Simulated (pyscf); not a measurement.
**Routes from HO–Si(OH)(F)–F (SMILES O[Si](O)(F)F) + HF (SMILES F) + H₂O (SMILES O)**

Both steps listed break three bonds and form three. Each was searched with GFN2-xTB (tblite) first. Structures and frequencies: ωB97X-D3(BJ)/def2-SVP in PySCF. Energies: ωB97M-D3(BJ)/def2-TZVP, kJ/mol, from the separated reactants, singlet surface.

```tsv
products	type	ΔE‡	ΔE	ΔG‡ 298 K	ΔG‡ 900 K	ν‡ (cm⁻¹)
HO–Si(F)(F)–F + H₂O + H₂O	multi-bond step	-36.7	-34.1	–	–	294i
HO–Si(OH)(OH)–F + HF + HF	multi-bond step	14.8	+38.2	–	–	751i
```

A dash marks a saddle whose energy, without thermal terms, lies under that of its separated products; no free-energy barrier is listed for it, though the entropy lost in bringing three molecules together can still leave one. Row 1: On the reactant side the descent ends in a bound adduct (not fully relaxed), 94.5 kJ/mol under the separated species and 59.3 kJ/mol under the saddle at ωB97X-D3(BJ)/def2-TZVP. On the product side the descent ends in an adduct with a O–Si contact, 33.1 kJ/mol under the separated species and 30.4 kJ/mol under the saddle at ωB97X-D3(BJ)/def2-TZVP. Row 2: On the reactant side the descent ends in an adduct with a O–Si contact, 38.6 kJ/mol under the separated species and 53.4 kJ/mol under the saddle at ωB97X-D3(BJ)/def2-TZVP. On the product side the descent ends in a bound adduct (not fully relaxed), 92.3 kJ/mol under the separated species and 70.3 kJ/mol under the saddle at ωB97X-D3(BJ)/def2-TZVP. 

Plain bond fissions and candidates not yet searched are not listed, and one of them may be faster. Each barrier is that of the saddle found; lower ones may exist.
